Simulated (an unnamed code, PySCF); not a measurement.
Species: C$_{2}$H$_{6}$BO$_{2}$, net charge 0, doublet state. It need not be the lowest isomer of its formula. 
Coordinates optimised at B3LYP-D3(BJ)/def2-TZVP (unnamed code):
```
B
O 1 1.3635
H 2 0.9645 1 112.57
O 1 1.3727 2 117.79 3 1.52
H 4 0.9609 1 114.19 2 -178.99
C 1 1.5910 2 118.82 3 -176.43
H 6 1.0932 1 108.54 2 -25.18
H 6 1.0949 7 108.08 1 119.64
C 6 1.4872 7 110.88 8 121.62
H 9 1.0809 6 120.37 7 38.73
H 9 1.0814 10 117.66 6 -169.61
```
Charge 0, spin multiplicity 2.


Wanted: enthalpy of formation at 298 K (from the atomisation energy, B3LYP-D3(BJ)/def2-TZVP harmonic zero-point and thermal terms from PySCF, and the atoms' enthalpies of formation in the G2/97 table, which holds older values for B and Si; no spin-orbit terms, and no core term in the frozen-core levels), in kJ/mol. Cores are frozen in the correlated levels unless marked. UHF or UKS for open shells. Spin-orbit coupling is left out. Non-relativistic. The coupled-cluster limit lacks core correlation, which all-electron functionals hold. CBS(X,Y): correlation extrapolated as X^-3; Hartree-Fock from the larger set.

```csv
level,program,enthalpy of formation at 298 K (kJ/mol)
HF/6-31G*,unnamed code,673.5
BLYP-D3(BJ)/def2-TZVPD,unnamed code + dftd3,-510.7
r2SCAN-D3(BJ)/def2-TZVPD,unnamed code + dftd3,-548.1
RI-MP2/cc-pVTZ,unnamed code,-498.3
```

Q: Estimate the value at CCSD(T)/CBS(cc-pVTZ,cc-pVQZ) as computed with the unnamed code.

A: -508.9 kJ/mol
